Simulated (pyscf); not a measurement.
## Multi-bond step: HO–SiH₃ (SMILES O[SiH3]) + HO–Hf(Cl)(Cl)–Cl (SMILES [OH][Hf]([Cl])([Cl])[Cl]) → HO–SiH₂–O–Hf(Cl)(Cl)–Cl (SMILES O[SiH2][O][Hf]([Cl])([Cl])[Cl]) + H₂ (SMILES [H][H])

Gas phase, singlet surface, charge 0. Bonds broken: O1–H6, Hf2–O7, Si8–H10. Bonds formed: O1–Hf2, H6–H10, O7–Si8. PySCF, gas phase, ωB97X-D3(BJ)/def2-SVP geometries.

Transition state (Å):

```xyz
12

O      0.2950    -0.4948     1.1469
Hf     0.0331     0.8893    -0.3655
Cl     2.2158     1.7085    -0.0827
Cl    -1.1209     2.9479    -0.4382
Cl     0.0229    -0.1634    -2.4501
H      0.5174    -1.2956     2.0075
O     -1.8429     0.0816     0.3984
Si    -1.2558    -1.1019     1.6577
H     -2.7544     0.3718     0.2817
H     -0.0853    -1.9429     2.6377
H     -1.9409    -0.5296     2.8375
H     -1.7936    -2.3535     1.0840
```

One imaginary mode, 1561i cm⁻¹; descent along it reached the two sides named, in the forms told below.

```csv
bond,change,reactant side (Å),saddle,product side
O1–H6,breaks,0.966,1.196,2.7
Hf2–O7,breaks,1.967,2.181,2.361
Si8–H10,breaks,1.494,1.743,3.1
O1–Hf2,forms,2.264,2.067,1.986
H6–H10,forms,2.502,1.086,0.761
O7–Si8,forms,2.572,1.825,1.718
```

Electronic energies relative to the separated reactants (kJ/mol):

| level | barrier | reaction energy | reverse barrier |
|---|---|---|---|
| ωB97X-D3(BJ)/def2-TZVP | 31.5 | -132.3 | 163.8 |
| PBE/def2-TZVP | 47.0 | -90.4 | 137.4 |
| r²SCAN/def2-TZVP | 35.4 | -113.7 | 149.0 |
| B3LYP-D3(BJ)/def2-TZVP | 52.8 | -109.0 | 161.8 |
| PBE0-D3(BJ)/def2-TZVP | 38.3 | -105.0 | 143.2 |
| M06-2X/def2-TZVP | 41.2 | -127.8 | 169.0 |
| ωB97M-D3(BJ)/def2-TZVP | 52.3 | -107.1 | 159.5 |
| HF/def2-TZVP | 136.9 | -88.3 | 225.2 |

With ωB97M-D3(BJ)/def2-TZVP energies and thermal terms (ideal gas, 1 atm, RRHO with modes under 100 cm⁻¹ raised to 100, one conformer, R ln 2 for chiral ones without a mode under 150 cm⁻¹), in kJ/mol:

```tsv
T (K)	ΔH‡	ΔG‡	ΔH	ΔG
298	47.3	105.4	-116.0	-96.5
600	47.4	164.4	-111.6	-78.6
900	49.7	222.4	-108.2	-62.8
1200	52.9	279.5	-105.6	-48.1
```

On the reactant side the descent ends in an adduct with a Hf–O contact, 82.5 kJ/mol under the separated species and 114.0 kJ/mol under the saddle at ωB97X-D3(BJ)/def2-TZVP. On the product side the descent ends in H₂ beside the other product, 5.4 kJ/mol under the separated species and 169.3 kJ/mol under the saddle at ωB97X-D3(BJ)/def2-TZVP. What is counted as formed (Hf–O) is already present as a longer contact in the reactant adduct; forming that adduct is a step of its own. What is counted as broken (Hf–O) persists as a longer contact inside the hafnium product, and stays there when H₂ leaves. At the saddle there is also a short H–Si contact that neither side keeps. HO–SiH₂–O–Hf(Cl)(Cl)–Cl is closed into a ring by a dative Hf–O contact from its OH group, which also brings Hf and Si close together. Its geometry keeps one soft imaginary mode (27i cm⁻¹), so it is not strictly a minimum. This is the saddle that the search found; another between the same sides may lie lower. Elements past Kr carry the def2 core potentials, without spin-orbit coupling.
